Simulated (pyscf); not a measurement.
Thermochemistry of product channels of H₂Al–O–SiH₃ + hydrogen chloride (HCl) on the singlet surface, in eV, from CCSD(T)/def2-TZVPP + ΔMP2(QZVPP) energies (ideal gas, 1 atm, RRHO with modes under 100 cm⁻¹ raised to 100, one conformer, R ln 2 for chiral ones without a mode under 150 cm⁻¹). Optimised with ωB97X-D3(BJ)/def2-SVP in PySCF. H₂Al–O–SiH₃ keeps a small imaginary mode (12i cm⁻¹), also counted as 100 cm⁻¹, so ΔG values near zero at high temperature don't settle the sign. MP2 and CC: frozen core, UHF for open shells. ΔMP2 is the change of the MP2 total energy from the triple- to the quadruple-zeta basis.

```csv
products,ΔE,ΔH(298 K),ΔG(900 K),ΔG(1200 K)
H₃Si–Cl + HO–AlH₂,[?],+0.22,+0.25,+0.27
silanol (HO–SiH₃) + H₂Al–Cl,-0.02,+0.03,+0.01,+0.01
```

### Question
Complete the blanks.

### Answer

- H₃Si–Cl + HO–AlH₂, ΔE: +0.17

These are energies of the channels, which say nothing of barriers. The CCSD(T) − MP2 part came from the unnamed code, without density fitting, on the same reference.
